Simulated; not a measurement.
Input (B2PLYP/def2-TZVPD):

Input:
```yaml
crystal:
  periodic: [false, false, false]
  atoms:
    - {symbol: C, position_ang: [-0.00006527, 1.39141257, -0.00447394]}
    - {symbol: C, position_ang: [1.22077397, 0.76913671, -0.00304165]}
    - {symbol: C, position_ang: [1.20886106, -0.62966963, 0.00146165]}
    - {symbol: C, position_ang: [0.00006185, -1.31836914, 0.00423908]}
    - {symbol: C, position_ang: [-1.20880197, -0.62977943, 0.00258798]}
    - {symbol: C, position_ang: [-1.22084613, 0.76902582, -0.00190415]}
    - {symbol: H, position_ang: [2.15354861, 1.31848741, -0.00524246]}
    - {symbol: H, position_ang: [2.14579117, -1.17328202, 0.00277323]}
    - {symbol: H, position_ang: [0.00011262, -2.40056166, 0.00771875]}
    - {symbol: H, position_ang: [-2.14568108, -1.17347691, 0.00477252]}
    - {symbol: H, position_ang: [-2.15367231, 1.31829180, -0.00323583]}
basis:
  gaussian:
    orbitals: def2-TZVPD
hamiltonian:
  xc: {name: B2PLYP}
magnetization: {spin_polarized: true, initial_magnetization: 1}
correlation: {electrons: outside_noble_gas}
```

Output:

```
WARN dft: RAYON_NUM_THREADS=4 ignored (pool sized by the plan → 4); use --threads N
Functional definition: B2PLYP
integrals: 0.86 GiB planned
1776 factors; integrals over basis functions are off by at most 8.3e-4 eV
mean field: 2.37 GiB planned
mean field evaluation 1: about -6283.7370 eV, gradient 3.3e1 eV
mean field evaluation 2: about -6283.8044 eV, gradient 3.3e1 eV
mean field evaluation 4: about -6289.4151 eV, gradient 3.2e0 eV
mean field evaluation 8: about -6289.4811 eV, gradient 6.7e-1 eV
mean field evaluation 16: about -6289.4903 eV, gradient 1.6e-2 eV
mean field evaluation 32: about -6289.2077 eV, gradient 2.0e0 eV
mean field -6289.49031905 eV, -231.1345060556 hartree, gradient 1.3e-6 eV, S^2 0.774892; 2 other end points of the search recorded, 0 dependent functions left out
6 core orbitals not correlated
reference -6289.49048848 eV, -231.1345122819 hartree; 15, 14 occupied and 246, 247 virtual orbitals, 1776 factors
second order -29.93691061 eV of doubles, -0.00000000 eV of singles
Total energy: -6297.57345435 eV, -231.4315557986 hartree
```
